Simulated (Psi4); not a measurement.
# UM06-2X/def2-SVP (density fitting with cc-pvdz-jkfit, sweep point 2) run of BHSCl (SMILES S[B]Cl)

Aim: the vertical doublet–quartet gap of BHSCl at UM06-2X/def2-SVP (density fitting with cc-pvdz-jkfit, sweep point 2), from 2 runs. Input form: a Python script.

The calculation is run with Psi4 1.11.

2 further runs of the same task are left out: 2 set aside as unsound or not needed.

## Step 1: The system as given

BHSCl has 4 atoms, charge 0, and is taken as a doublet. As SMILES, `S[B]Cl`. The shape is that of a PBE0-D4/def2-TZVP optimisation.

Bond lengths: S1–B2 1.766 Å, B2–Cl3 1.722 Å, S1–H4 1.344 Å. Angles: S1–B2–Cl3 124.8°, B2–S1–H4 96.3°.

## Step 2: The energy at UM06-2X/def2-SVP (density fitting with cc-pvdz-jkfit, sweep point 2)

bclhs.py reads:

```python
import psi4

psi4.set_memory(1600000000)
psi4.set_num_threads(1)
psi4.set_output_file('bclhs.out', False)

geom = psi4.geometry("""
0 2
S      1.07034088    -1.49118288     1.00420046
B     -0.56616195     0.89894272    -0.65346729
Cl    -3.80609739     1.16407129    -0.80747997
H      3.40698723    -0.68578161     0.41838536
units bohr
symmetry c1
""")

options = {'basis': 'def2-SVP', 'reference': 'uks', 'puream': True, 'scf_type': 'df', 'dft_radial_points': 99, 'dft_spherical_points': 590, 'df_basis_scf': 'cc-pvdz-jkfit', 'maxiter': 150}
psi4.set_options(options)

e = psi4.energy("m06-2x")
print(f'total energy {e:.8f} hartree = {e * 27.211386:.5f} eV')
```

Run with:

```bash
python bclhs.py
```

bclhs.out:

```text
[...]
  Running in c1 symmetry.
[...]
  Nuclear repulsion =  106.345080281420010
[...]
  Multiplicity = 2
[...]
  Nalpha       = 20
  Nbeta        = 19
[...]
    Number of basis functions: 55
[...]
   @DF-UKS iter   1:  -883.47838807968208   -1.39786e-01   3.81943e-03 DIIS/ADIIS
[...]
   @DF-UKS iter  10:  -883.50952682380296   -1.05556e-08   2.38492e-07 DIIS
[...]
   @S^2 Observed:                7.558485893E-01
[...]
    Orbital Energies [Eh]
    ---------------------
    Alpha Occupied:
       1A   -102.651379     2A    -89.921918     3A     -9.822248
       4A     -8.287744     5A     -7.547677     6A     -7.543736
       7A     -7.543674     8A     -7.142967     9A     -6.210197
      10A     -6.208709    11A     -6.205616    12A     -0.951911
      13A     -0.848865    14A     -0.571510    15A     -0.497203
      16A     -0.448953    17A     -0.433127    18A     -0.417554
      19A     -0.348179    20A     -0.255189
    Alpha Virtual:
      21A     -0.014468    22A      0.060008    23A      0.155141
      24A      0.181398    25A      0.214215    26A      0.287432
[...]
  @DF-UKS Final Energy:  -883.50952682380296
   => Energetics <=
    Nuclear Repulsion Energy =            106.3450802814200102
    One-Electron Energy =               -1429.9596590574974471
    Two-Electron Energy =                 467.7501368815755427
    DFT Exchange-Correlation Energy =     -27.6450849293011593
    Empirical Dispersion Energy =           0.0000000000000000
    VV10 Nonlocal Energy =                  0.0000000000000000
    Total Energy =                       -883.5095268238029576
[...]
 Multipole Moments:
 ------------------------------------------------------------------------------------
     Multipole            Electronic (a.u.)      Nuclear  (a.u.)        Total (a.u.)
 ------------------------------------------------------------------------------------
 L = 1.  Multiply by 2.5417464519 to convert [e a0] to [Debye]
 Dipole X            :         -2.7622429            3.2177625            0.4555195
 Dipole Y            :          1.2807377           -1.3650286           -0.0842909
 Dipole Z            :         -0.8702220            0.9249063            0.0546842
 Magnitude           :                                                    0.4664690
[...]
```

The script printed:

```text
total energy -883.50952682 hartree = -24041.51877 eV
```

It took 8.1 s on 1 thread of AMD EPYC 9R45 (Zen 5), shared host; peak memory 0.93 GiB.

## Step 3: The quartet, same level

job.py reads:

```python
import psi4

psi4.set_memory('1600 MB')
psi4.set_num_threads(1)
psi4.core.set_output_file('bclhs.out', False)

mol = psi4.geometry("""
0 4
S      1.07034088    -1.49118288     1.00420046
B     -0.56616195     0.89894272    -0.65346729
Cl    -3.80609739     1.16407129    -0.80747997
H      3.40698723    -0.68578161     0.41838536
units au
symmetry c1
""")

psi4.set_options({
    'basis': 'def2-SVP',
    'reference': 'uks',
    'puream': True,
    'scf_type': 'df',
    'dft_radial_points': 99,
    'dft_spherical_points': 590,
    'df_basis_scf': 'cc-pvdz-jkfit',
    'maxiter': 150,
})

result, w = psi4.energy('M06-2X', return_wfn=True)
print('E =', round(result, 9))
```

Run with:

```bash
python job.py
```

bclhs.out:

```text
[...]
  Running in c1 symmetry.
[...]
  Nuclear repulsion =  106.345080281420010
[...]
  Multiplicity = 4
[...]
  Nalpha       = 21
  Nbeta        = 18
[...]
    Number of basis functions: 55
[...]
   @DF-UKS iter   1:  -883.24803203171723    9.05705e-02   5.27311e-03 DIIS/ADIIS
[...]
   @DF-UKS iter  10:  -883.31733131504234   -4.52927e-08   8.87940e-07 DIIS
[...]
   @S^2 Observed:                3.758406333E+00
[...]
    Orbital Energies [Eh]
    ---------------------
    Alpha Occupied:
       1A   -102.615933     2A    -90.021833     3A     -9.785196
       4A     -8.382013     5A     -7.510070     6A     -7.509495
       7A     -7.507072     8A     -7.052349     9A     -6.314525
      10A     -6.302303    11A     -6.299530    12A     -0.940207
      13A     -0.905292    14A     -0.596778    15A     -0.523211
      16A     -0.471973    17A     -0.469110    18A     -0.394389
      19A     -0.391056    20A     -0.229029    21A     -0.153072
    Alpha Virtual:
      22A      0.017407    23A      0.144245    24A      0.179970
      25A      0.217220    26A      0.307160    27A      0.337437
[...]
  @DF-UKS Final Energy:  -883.31733131504234
   => Energetics <=
    Nuclear Repulsion Energy =            106.3450802814200102
    One-Electron Energy =               -1429.3201927679124310
    Two-Electron Energy =                 467.2985318389546023
    DFT Exchange-Correlation Energy =     -27.6407506675046122
    Empirical Dispersion Energy =           0.0000000000000000
    VV10 Nonlocal Energy =                  0.0000000000000000
    Total Energy =                       -883.3173313150423382
[...]
 Multipole Moments:
 ------------------------------------------------------------------------------------
     Multipole            Electronic (a.u.)      Nuclear  (a.u.)        Total (a.u.)
 ------------------------------------------------------------------------------------
 L = 1.  Multiply by 2.5417464519 to convert [e a0] to [Debye]
 Dipole X            :         -1.9670286            3.2177625            1.2507338
 Dipole Y            :          0.2896260           -1.3650286           -1.0754027
 Dipole Z            :         -0.1838369            0.9249063            0.7410694
 Magnitude           :                                                    1.8083168
[...]
```

The script printed:

```text
E = -883.317331315
```

Wall time 8.1 s (1 thread of AMD EPYC 9R45 (Zen 5), shared host); peak memory 0.93 GiB.

## Step 4: Results

Level: UM06-2X/def2-SVP (density fitting with cc-pvdz-jkfit, sweep point 2).

| quantity | value |
| --- | --- |
| doublet: total energy | -883.50953 Eh |
| doublet: dipole moment | 1.19 D |
| doublet: HOMO energy (highest over α and β) | -6.94 eV |
| doublet: LUMO energy (lowest over α and β) | -1.00 eV |
| doublet: ⟨S²⟩ | 0.756 |
| quartet: total energy | -883.31733 Eh |
| quartet: dipole moment | 4.60 D |
| quartet: HOMO energy (highest over α and β) | -4.17 eV |
| quartet: ⟨S²⟩ | 3.758 |
| vertical energy of the quartet above the doublet | 5.230 eV |

What this shows: At this shape the quartet lies 5.23 eV (121 kcal/mol) above the doublet.
